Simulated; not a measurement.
Energy landscape of H2S, singlet: map of symmetric stretch and bend. Scanned: S-H bond length and H-S-H angle.

Computed with CCSDT on RHF/def2-SVP, frozen core run with an electronic-structure code.

Energy in kJ/mol above the lowest grid point; x is the S-H bond length (Å), y the H-S-H angle (°).

```
|99999999999|
|9988899999x|
|98777899999|
|96555678999|
|85444567899|
|74322355789|
|63211245678|
|52100134568|
|41000123467|
|41000023457|
|51100123467|
|62101134568|
```
Scale: ten equal steps from 0.0 (start of '0') to 345.6 (end of '9'), in the order '0123456789'; x runs from 1.14 to 1.81, y from 70.0 (bottom) to 180 (top).

Values above 346 kJ/mol are shown as the top step.

Problem. Where are the minima of this surface on the grid?

Solution. Points that lie below all their neighbours on the grid (none is named beside a point without a result): x = 1.36, y = 91.75 (0.0 kJ/mol).
